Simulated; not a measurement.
We consider bcc W, described by HSE06 (plane waves, PAW).

An unreconstructed slab of the (111) face, with its geometry taken from r²SCAN and not relaxed again under HSE06 (forces of up to 0.24 eV/Å remain), has 12 atoms, two equal faces of 17.391 Å² each and an energy of -124620.1750 eV. A bulk cell of 3 atoms with the same orientation and in-plane k mesh has -31157.2626 eV. Energies are extrapolated to zero smearing.

Numerical settings: plane-wave cutoff 500 eV, 6×6×1 k mesh (along the axes of the cell as run), Fermi–Dirac smearing 0.1 eV, scalar-relativistic PAW data made under PBE.

Worked out: γ = (E_slab − N E_bulk per atom)/2A = [-124620.1750 − 12 × (-31157.2626/3)]/(2 × 17.391) = 0.2552 eV/Å². With 16.022 J/m² per eV/Å² this is 4.09 J/m², or 4.44 eV per surface cell and face.

Note: exact exchange on metals is sensitive to the k mesh and can open a false gap; the run warned that its exchange threshold was loose for the stress.
